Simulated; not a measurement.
Reaction: P2 (SMILES P#P) → P2+ (parent SMILES P#P, doublet) + e-
Each species at its own B3LYP-D3(BJ)/def2-TZVP minimum.

Quantity: adiabatic ionisation energy (0 K, harmonic B3LYP-D3(BJ) zero-point energies), in eV. Open shells are spin-unrestricted; no spin-orbit coupling. CBS(X,Y): correlation extrapolated as X^-3, Hartree-Fock from the larger set (Q,5: extrapolated as (X+1)exp(-9√X)). A bracket is a step between two methods taken in the basis named. The functionals are non-relativistic, so their misses hold any scalar relativity. '+ core + X2C': CCSD(T) terms for core correlation (cc-pwCVTZ, 1s frozen past Ne) and scalar relativity (cc-pVTZ-DK). The restricted determinant of P2 (P#P, singlet) is unstable towards broken spin symmetry in at least one set run. The UHF reference of P2+ (parent SMILES P#P, doublet) is spin-contaminated (<S^2> up to 0.43 over the pure value in the sets run). The determinant of P2+ (parent SMILES P#P, doublet) is a saddle point of the SCF energy; a lower one exists, which strains HF and MP2.

Measured: 10.53 eV (CCCBDB table in ASE).

Problem. What does PBE/def2-TZVPD give here, and how do the other levels compare?

Solution. PBE gives 10.34 eV, 0.19 eV below it. Errors of the others: B3LYP/def2-TZVPD -0.21; PBE0/def2-TZVPD -0.18; wB97M-V/def2-TZVPD -0.27; CCSD(T)/CBS(cc-pV(Q+d)Z,cc-pV(5+d)Z) + core + X2C 0.04; CCSD(T)/CBS(cc-pV(Q+d)Z,cc-pV(5+d)Z) + [CCSDT(Q) - CCSD(T)]/cc-pV(Q+d)Z + [CCSDTQ - CCSDT(Q)]/cc-pV(D+d)Z + core + X2C 0.00 eV. Nearer than PBE: PBE0/def2-TZVPD, CCSD(T)/CBS(cc-pV(Q+d)Z,cc-pV(5+d)Z) + core + X2C, CCSD(T)/CBS(cc-pV(Q+d)Z,cc-pV(5+d)Z) + [CCSDT(Q) - CCSD(T)]/cc-pV(Q+d)Z + [CCSDTQ - CCSDT(Q)]/cc-pV(D+d)Z + core + X2C.
